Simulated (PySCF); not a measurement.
**[NO2]+ (SMILES O=[N+]=O) at CAM-B3LYP/6-31G(d) (spherical functions)**

What is the vertical ionisation energy of [NO2]+ at CAM-B3LYP/6-31G* (spherical functions)? The job is set up through a Python script.

The results are computed with PySCF 2.14.0.

**1. The structure to begin with**

The species is [NO2]+ (3 atoms), meant as a singlet with charge +1. SMILES: `O=[N+]=O`. The coordinates come from a PBE0-D4/def2-TZVP relaxation.

Bond lengths: O1–N2 1.110 Å, N2–O3 1.110 Å. Angles: O1–N2–O3 180.0°.

**2. The energy at CAM-B3LYP/6-31G(d) (spherical functions)**

calc.py

```python
from pyscf import gto, dft

mol = gto.M(
    atom=[
    ('O', (-0.572980, 0.927020, -0.209580)),
    ('N', (-0.000010, -0.000010, -0.000000)),
    ('O', (0.572990, -0.927010, 0.209580)),
],
    max_memory=1860,
    verbose=3,
    spin=0,
    charge=1,
    basis='6-31g*',
)

calc0 = dft.RKS(mol, xc='cam-b3lyp')
calc0.grids.level = 5
calc0.conv_tol = 1e-10
calc0.kernel()
if not calc0.converged:
    calc0 = calc0.newton().run(calc0.mo_coeff, calc0.mo_occ)

e_tot = calc0.e_tot
print('Final energy', e_tot)
```

Command:

```
$ OMP_NUM_THREADS=1 python calc.py
```

Log:

```text
converged SCF energy = -204.634446319979
Final energy -204.63444631997885
```

Wall time 6.3 s (1 thread of Arm Neoverse V1, shared host); peak memory 0.24 GiB.

**3. Doublet [NO2]2+, same level**

input.py

```python
from pyscf import gto, dft

mol = gto.M(
    atom='O -0.572980 0.927020 -0.209580; N -0.000010 -0.000010 -0.000000; O 0.572990 -0.927010 0.209580',
    charge=2,
    basis='6-31g*',
    max_memory=1860,
    spin=1,
    verbose=3,
)

calc0 = dft.UKS(mol, xc='cam-b3lyp')
calc0.conv_tol = 1e-10
calc0.grids.level = 5
calc0.kernel()
if not calc0.converged:
    calc0 = calc0.newton().run(calc0.mo_coeff, calc0.mo_occ)

e_tot = calc0.e_tot
print('Final energy', e_tot)
```

Command:

```
$ OMP_NUM_THREADS=1 python input.py
```

Log:

```text
converged SCF energy = -203.724645647061  <S^2> = 0.79218189  2S+1 = 2.0417462
Final energy -203.7246456470611
```

It took 12 s on 1 thread of Arm Neoverse V1, shared host; peak memory 0.26 GiB.

**4. Results**

Level: CAM-B3LYP/6-31G* (spherical functions).

| quantity | value |
| --- | --- |
| singlet [NO2]+: total energy | -204.63445 Eh |
| singlet [NO2]+: HOMO energy | -22.61 eV |
| singlet [NO2]+: LUMO energy | -9.58 eV |
| singlet [NO2]+: HOMO–LUMO gap | 13.03 eV |
| doublet [NO2]2+: total energy | -203.72465 Eh |
| doublet [NO2]2+: HOMO energy (highest over α and β) | -33.44 eV |
| doublet [NO2]2+: LUMO energy (lowest over α and β) | -26.87 eV |
| doublet [NO2]2+: ⟨S²⟩ | 0.792 |
| vertical ionisation energy (to the doublet dication) | 24.757 eV |

What this shows: The vertical ionisation energy comes to 24.76 eV (2389 kJ/mol). −ε(HOMO) before ionisation, 22.61 eV, is 2.15 eV below this ionisation energy.
